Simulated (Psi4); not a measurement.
# B2NH5 (SMILES BNB) at MP2/aug-pcseg-1 (density fitting, density fitting for correlation, sweep point 2)

What is the vertical electron affinity of B2NH5 at MP2/aug-pcseg-1 (density fitting, density fitting for correlation, sweep point 2)? 

The calculation is run with Psi4 1.11.

## 1. The structure to begin with

B2NH5: 8 atoms, total charge 0, spin state singlet. SMILES: `BNB`. The coordinates come from a PBE0-D4/def2-TZVP relaxation.

Bond lengths: B1–N2 1.417 Å, N2–B3 1.417 Å, B1–H4 1.194 Å, B1–H5 1.197 Å, N2–H6 1.011 Å, B3–H7 1.197 Å, B3–H8 1.194 Å. Angles: B1–N2–B3 125.8°, B1–N2–H6 117.1°, B3–N2–H6 117.1°, N2–B1–H4 118.5°, N2–B1–H5 119.5°, N2–B3–H7 119.4°, N2–B3–H8 118.5°, H4–B1–H5 122.0°, H7–B3–H8 122.0°.

## 2. The energy at MP2/aug-pcseg-1 (density fitting, density fitting for correlation, sweep point 2)

Contents of b2h5n.in:

```
memory 1600 mb

molecule molecule1 {
  0 1
  B     -0.828200     0.654900    -0.693300
  N      0.260000     0.377700     0.170800
  B      0.695200    -0.910900     0.567700
  H     -1.449400    -0.261400    -1.140100
  H     -1.097800     1.791200    -0.954100
  H      0.771000     1.169500     0.536500
  H      1.631600    -1.014200     1.305600
  H      0.109700    -1.864100     0.150900
  symmetry c1
}

set globals {
  basis aug-pcseg-1
  reference rhf
  puream true
  scf_type df
  num_frozen_docc 3
}

e_tot = energy("mp2")
print_variables()
```

On the command line:

```console
$ psi4 -i b2h5n.in -o b2h5n.out -n 1
```

b2h5n.out:

```text
[...]
  Running in c1 symmetry.
[...]
  Nuclear repulsion =   58.239730875990219
[...]
  Multiplicity = 1
[...]
  Nalpha       = 11
  Nbeta        = 11
[...]
    Number of basis functions: 114
[...]
   @DF-RHF iter   1:  -106.65984457350099   -1.00393e+00   3.95608e-03 ADIIS/DIIS
[...]
   @DF-RHF iter  10:  -106.75990012389381   -4.91696e-12   2.45062e-09 DIIS
[...]
    Orbital Energies [Eh]
    ---------------------
    Doubly Occupied:
       1A    -15.549259     2A     -7.604519     3A     -7.604501
       4A     -1.176848     5A     -0.742677     6A     -0.722108
       7A     -0.599593     8A     -0.547554     9A     -0.479107
      10A     -0.469630    11A     -0.466560
[...]
  @DF-RHF Final Energy:  -106.75990012389381
   => Energetics <=
    Nuclear Repulsion Energy =             58.2397308759902188
    One-Electron Energy =                -258.0745549040033779
    Two-Electron Energy =                  93.0749239041193306
    Total Energy =                       -106.7599001238938143
[...]
 Multipole Moments:
 ------------------------------------------------------------------------------------
     Multipole            Electronic (a.u.)      Nuclear  (a.u.)        Total (a.u.)
 ------------------------------------------------------------------------------------
 L = 1.  Multiply by 2.5417464519 to convert [e a0] to [Debye]
 Dipole X            :          0.2739710           -0.0514687            0.2225023
 Dipole Y            :          0.4247889           -0.0796636            0.3451253
 Dipole Z            :          0.1962208           -0.0369311            0.1592897
 Magnitude           :                                                    0.4404452
[...]
```

Wall time 4.2 s (1 thread of Intel Xeon Platinum 8375C at 2.90GHz (Ice Lake), shared host); peak memory 0.22 GiB.

## 3. The doublet anion, same level

Contents of b2h5n.dat:

```
memory 1.6 GB

molecule {
  -1 2
  B     -0.828200     0.654900    -0.693300
  N      0.260000     0.377700     0.170800
  B      0.695200    -0.910900     0.567700
  H     -1.449400    -0.261400    -1.140100
  H     -1.097800     1.791200    -0.954100
  H      0.771000     1.169500     0.536500
  H      1.631600    -1.014200     1.305600
  H      0.109700    -1.864100     0.150900
  symmetry c1
}

set basis aug-pcseg-1
set reference uhf
set puream true
set scf_type df
set num_frozen_docc 3
set maxiter 100

energy('mp2')
```

On the command line:

```console
$ psi4 -n 1 b2h5n.dat b2h5n.out
```

b2h5n.out:

```text
[...]
  Running in c1 symmetry.
[...]
  Nuclear repulsion =   58.239730875990219
[...]
  Multiplicity = 2
[...]
  Nalpha       = 12
  Nbeta        = 11
[...]
    Number of basis functions: 114
[...]
   @DF-UHF iter   1:  -106.50846893051269   -8.52555e-01   4.86652e-03 DIIS/ADIIS
[...]
   @DF-UHF iter  33:  -106.70764465188758    1.28566e-10   5.34970e-09 DIIS
[...]
   @S^2 Observed:                7.648215516E-01
[...]
    Orbital Energies [Eh]
    ---------------------
    Alpha Occupied:
       1A    -15.391358     2A     -7.430885     3A     -7.430857
       4A     -1.009492     5A     -0.583472     6A     -0.562113
       7A     -0.437432     8A     -0.383871     9A     -0.316114
      10A     -0.304727    11A     -0.296682    12A      0.046604
    Alpha Virtual:
      13A      0.116422    14A      0.122358    15A      0.131630
      16A      0.134942    17A      0.148773    18A      0.164776
      19A      0.179890    20A      0.192425    21A      0.201091
      22A      0.201428    23A      0.206314    24A      0.221721
      25A      0.228740    26A      0.264765    27A      0.282396
[...]
  @DF-UHF Final Energy:  -106.70764465188758
   => Energetics <=
    Nuclear Repulsion Energy =             58.2397308759902188
    One-Electron Energy =                -261.6396916373307704
    Two-Electron Energy =                  96.6923161094529604
    Total Energy =                       -106.7076446518875770
  UHF NO Occupations:
  HONO-2 :   10  A 1.9996019
  HONO-1 :   11  A 1.9935391
  HONO-0 :   12  A 1.0000000
  LUNO+0 :   13  A 0.0064609
  LUNO+1 :   14  A 0.0003981
[...]
 Multipole Moments:
 ------------------------------------------------------------------------------------
     Multipole            Electronic (a.u.)      Nuclear  (a.u.)        Total (a.u.)
 ------------------------------------------------------------------------------------
 L = 1.  Multiply by 2.5417464519 to convert [e a0] to [Debye]
 Dipole X            :          0.4753714           -0.0514687            0.4239027
 Dipole Y            :          0.7397796           -0.0796636            0.6601160
 Dipole Z            :          0.3403532           -0.0369311            0.3034221
 Magnitude           :                                                    0.8411371
[...]
```

Wall time 6 s (1 thread of Intel Xeon Platinum 8375C at 2.90GHz (Ice Lake), shared host); peak memory 0.23 GiB.

## 4. Results

Level: MP2/aug-pcseg-1 (density fitting, density fitting for correlation, sweep point 2), 3 core orbitals frozen.

| quantity | value |
| --- | --- |
| singlet B2NH5: total energy | -107.10899 Eh |
| singlet B2NH5: HOMO energy (Hartree–Fock orbitals) | -12.70 eV |
| singlet B2NH5: LUMO energy (Hartree–Fock orbitals) | 0.84 eV |
| singlet B2NH5: HOMO–LUMO gap (Hartree–Fock orbitals) | 13.54 eV |
| singlet B2NH5: correlation energy (3 core orbitals frozen) | -349.1 mEh |
| doublet anion: total energy | -107.07741 Eh |
| doublet anion: HOMO energy (Hartree–Fock orbitals) (highest over α and β) | 1.27 eV |
| doublet anion: LUMO energy (Hartree–Fock orbitals) (lowest over α and β) | 3.17 eV |
| doublet anion: correlation energy (3 core orbitals frozen) | -369.8 mEh |
| doublet anion: ⟨S²⟩ of the reference determinant | 0.765 |
| vertical electron affinity (to the doublet anion) | -0.859 eV |

The anion lies 0.86 eV (19.8 kcal/mol) above the neutral: the electron isn't bound at this level, and such a value depends on the basis. The HOMO (doublet anion) lies at positive energy, 1.27 eV: the electron is unbound at this level or held by a compact basis; values depend on the basis.
